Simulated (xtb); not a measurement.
# C3H7S− (SMILES C[CH-]SC): GFN0-xTB, part 2 of 2

xtb 6.7.1. The steps go on from the part before.

## 3. The distorted shape, same level

Contents of .CHRG:

```
-1
```

Contents of .UHF:

```
0
```

Contents of mol.xyz:

```xyz
11
start
C     -0.26367400     0.09068800     1.66898100
C      1.23561600    -0.10482200     1.49582100
S      1.61981600    -1.68595200     0.79201100
C      2.16828600    -1.10761200    -0.88866900
H     -0.45335400     1.12237800     1.99717100
H     -0.76581400    -0.57233200     2.39993100
H     -0.77251400    -0.05009200     0.71001100
H      1.72342600    -0.08875200     2.48988100
H      0.28448000    -0.21060000    -2.06352000
H      2.91857600    -0.33125200    -0.75811900
H      2.58052600    -1.95447200    -1.43519900
```

Command:

```
xtb --grad --gfn 0 --parallel 1 -- mol.xyz > xtb.out 2> xtb.err
```

Log:

```text
* xtb version 6.7.1
   ID    Z sym.   atoms
    1    6 C      1, 2, 4
    2   16 S      3
    3    1 H      5-11

           -------------------------------------------------
          |                Calculation Setup                |
           -------------------------------------------------

          program call               : xtb --grad --gfn 0 --parallel 1 -- mol.xyz
          coordinate file            : mol.xyz
          omp threads                :                     1

molecular fragmentation (1/2 indicates fragments):
11111111211
# atoms in fragment 1/2:    10     1
 fragment masses (1/2) :       74.14        1.01
CMA distance (Bohr)    :   5.864
constraining FC (au)   :  0.0500

           -------------------------------------------------
          |                 G F N 0 - x T B                 |
           -------------------------------------------------

      * Hamiltonian:
        H0-scaling (s, p, d)           2.000000    2.486800    2.270000
        zeta-weighting                 1.000000
      * Dispersion:
        s8                             2.850000
        a1                             0.800000
        a2                             4.600000
        s9                             0.000000
      * Repulsion:
        kExp                           1.500000
        rExp                           1.000000
      * Coulomb:
        alpha                          0.000000
        third order                    atomic
        anisotropic                    false
      * Polar bond correction:
        rad-shift                      0.053700
        strength                      -0.012900
        en-exp                         3.484700
        en-scale                       0.509700

          ...................................................
          :                      SETUP                      :
          :.................................................:
          :  # basis functions                  36          :
          :  # atomic orbitals                  35          :
          :  # shells                           23          :
          :  # electrons                        26          :
          :  electronic temp.          300.0000000     K    :
          :  accuracy                    1.0000000          :
          :  -> integral cutoff          0.2500000E+02      :
          :  -> integral neglect         0.1000000E-07      :
          ...................................................
  Checking positiv definite overlap ...  done.

         #    Occupation            Energy/Eh            Energy/eV
      -------------------------------------------------------------
         1        2.0000           -0.7472950             -20.3349
       ...           ...                  ...                  ...
         7        2.0000           -0.5279023             -14.3650
         8        2.0000           -0.5036382             -13.7047
         9        2.0000           -0.4862951             -13.2328
        10        2.0000           -0.4727501             -12.8642
        11        2.0000           -0.4502995             -12.2533
        12        2.0000           -0.4159681             -11.3191
        13        2.0000           -0.3807437             -10.3606 (HOMO)
        14        0.0000           -0.3587138              -9.7611 (LUMO)
        15                         -0.2142018              -5.8287
        16                         -0.1648498              -4.4858
        17                         -0.1480608              -4.0289
        18                         -0.1238150              -3.3692
       ...                                ...                  ...
        35                          0.4650629              12.6550
      -------------------------------------------------------------
                  HL-Gap            0.0220299 Eh            0.5995 eV
             Fermi-level            0.0000000 Eh            0.0000 eV

 EHT (total)                   0 d,  0 h,  0 min,  0.002 sec
 EHT setup                      ...        0 min,  0.000 sec (  2.206%)
 Coordination number            ...        0 min,  0.000 sec (  1.208%)
 EEQ model density              ...        0 min,  0.000 sec (  1.399%)
 D4 Dispersion                  ...        0 min,  0.000 sec (  4.922%)
 Integral evaluation            ...        0 min,  0.001 sec ( 28.723%)
 Cholesky factorization         ...        0 min,  0.000 sec (  1.603%)
 Zeroth order Hamiltonian       ...        0 min,  0.000 sec ( 11.385%)
 Gradient calculation           ...        0 min,  0.001 sec ( 43.997%)

         :::::::::::::::::::::::::::::::::::::::::::::::::::::
         ::                     SUMMARY                     ::
         :::::::::::::::::::::::::::::::::::::::::::::::::::::
         :: total energy             -14.789925611103 Eh    ::
         :: gradient norm              0.116276432745 Eh/a0 ::
         :: HOMO-LUMO gap              0.599464384283 eV    ::
         ::.................................................::
         :: H0 energy                -13.788846166219 Eh    ::
         :: repulsion energy           0.135248204257 Eh    ::
         :: electrostat energy        -1.132868288414 Eh    ::
         :: -> Gsolv                   0.000000000000 Eh    ::
         ::    -> Gsasa                0.000000000000 Eh    ::
         ::    -> Gshift               0.000000000000 Eh    ::
         :: dispersion energy         -0.003459360728 Eh    ::
         :: short-range corr.          0.000000000000 Eh    ::
         :: add. restraining           0.000000000000 Eh    ::
         :: total charge              -1.000000000000 e     ::
         :::::::::::::::::::::::::::::::::::::::::::::::::::::

           -------------------------------------------------
          |                Property Printout                |
           -------------------------------------------------

    * Orbital Energies and Occupations

         #    Occupation            Energy/Eh            Energy/eV
      -------------------------------------------------------------
         1        2.0000           -0.7472950             -20.3349
         2        2.0000           -0.6272848             -17.0693
         3        2.0000           -0.6141094             -16.7108
         4        2.0000           -0.5932254             -16.1425
         5        2.0000           -0.5418105             -14.7434
         6        2.0000           -0.5331009             -14.5064
         7        2.0000           -0.5279023             -14.3650
         8        2.0000           -0.5036382             -13.7047
         9        2.0000           -0.4862951             -13.2328
        10        2.0000           -0.4727501             -12.8642
        11        2.0000           -0.4502995             -12.2533
        12        2.0000           -0.4159681             -11.3191
        13        2.0000           -0.3807437             -10.3606 (HOMO)
        14        0.0000           -0.3587138              -9.7611 (LUMO)
        15                         -0.2142018              -5.8287
        16                         -0.1648498              -4.4858
        17                         -0.1480608              -4.0289
        18                         -0.1238150              -3.3692
        19                         -0.1079044              -2.9362
        20                         -0.0903325              -2.4581
        21                         -0.0881303              -2.3981
        22                         -0.0864279              -2.3518
        23                         -0.0734274              -1.9981
        24                         -0.0293900              -0.7997
       ...                                ...                  ...
        35                          0.4650629              12.6550
      -------------------------------------------------------------
                  HL-Gap            0.0220299 Eh            0.5995 eV
             Fermi-level            0.0000000 Eh            0.0000 eV

     #   Z          covCN         q      C6AA      α(0)
     1   6 C        3.790    -0.235    28.189     7.653
     2   6 C        2.870    -0.200    35.070     9.677
     3  16 S        1.983    -0.114   143.208    20.177
     4   6 C        2.814    -0.387    41.445    10.514
     5   1 H        0.923    -0.021     3.451     2.905
     6   1 H        0.922    -0.020     3.429     2.896
     7   1 H        0.924     0.029     2.597     2.520
     8   1 H        0.923     0.002     3.031     2.723
     9   1 H        0.000    -0.138    17.672     7.687
    10   1 H        0.925     0.056     2.243     2.342
    11   1 H        0.925     0.027     2.631     2.536

 Mol. C6AA /au·bohr⁶  :       1929.920823
 Mol. C8AA /au·bohr⁸  :      52157.003128
 Mol. α(0) /au        :         71.629838

Wiberg/Mayer (AO) data.
largest (>0.10) Wiberg bond orders for each atom

 ---------------------------------------------------------------------------
     #   Z sym  total        # sym  WBO       # sym  WBO       # sym  WBO
 ---------------------------------------------------------------------------
     1   6 C    3.979 --     2 C    1.011     7 H    0.979     5 H    0.977
                             6 H    0.974
     2   6 C    3.249 --     3 S    1.184     1 C    1.011     8 H    0.972
     3  16 S    3.011 --     4 C    1.697     2 C    1.184
     4   6 C    3.892 --     3 S    1.697    11 H    0.981    10 H    0.977
                             9 H    0.139
     5   1 H    0.994 --     1 C    0.977
     6   1 H    0.984 --     1 C    0.974
     7   1 H    0.991 --     1 C    0.979
     8   1 H    0.996 --     2 C    0.972
     9   1 H    0.244 --     4 C    0.139
    10   1 H    0.992 --     4 C    0.977
    11   1 H    0.991 --     4 C    0.981
 ---------------------------------------------------------------------------

Topologies differ in total number of bonds
Writing topology from bond orders to xtbtopo.mol

 dipole moment from electron density (au)
     X       Y       Z
  -0.1561  -1.1972   1.8001  total (Debye):    5.509

           -------------------------------------------------
          | TOTAL ENERGY              -14.789925611103 Eh   |
          | GRADIENT NORM               0.116276432745 Eh/α |
          | HOMO-LUMO GAP               0.599464384283 eV   |
           -------------------------------------------------

------------------------------------------------------------------------
------------------------------------------------------------------------
 total:
 * wall-time:     0 d,  0 h,  0 min,  0.010 sec
 *  cpu-time:     0 d,  0 h,  0 min,  0.010 sec
 * ratio c/w:     1.000 speedup
 SCF:
 * wall-time:     0 d,  0 h,  0 min,  0.002 sec
 *  cpu-time:     0 d,  0 h,  0 min,  0.002 sec
 * ratio c/w:     0.999 speedup
```

Standard error:

```text
normal termination of xtb
```

Wall time 0.029 s (1 thread of Intel Xeon Platinum 8488C (Sapphire Rapids), shared host).

## 4. Outcome

What follows sums up all 2 parts.

Level: GFN0-xTB.

| quantity | value |
| --- | --- |
| first shape: total energy | -14.89531 Eh |
| first shape: HOMO energy | -10.35 eV |
| first shape: LUMO energy | -5.91 eV |
| first shape: HOMO–LUMO gap | 4.44 eV |
| first shape: dispersion energy | -8.07 kJ/mol |
| first shape: largest force on an atom | 1.433 eV/Å |
| first shape: mean polarisability (D4 model) | 65.4 bohr³ |
| distorted shape: total energy | -14.78993 Eh |
| distorted shape: HOMO energy | -10.36 eV |
| distorted shape: LUMO energy | -9.76 eV |
| distorted shape: HOMO–LUMO gap | 0.60 eV |
| distorted shape: dispersion energy | -9.08 kJ/mol |
| distorted shape: largest force on an atom | 4.363 eV/Å |
| distorted shape: mean polarisability (D4 model) | 71.6 bohr³ |
| energy change with the C4–H9 bond stretched from 1.088 to 2.395 Å | 2.868 eV |

In words: With the C4–H9 bond stretched from 1.088 to 2.395 Å the energy rises by 2.87 eV (66 kcal/mol). The first shape isn't relaxed at this level, so the change isn't measured from a minimum. The largest force (first shape) is 1.43 eV/Å: the shape isn't a stationary point for this species at this level.
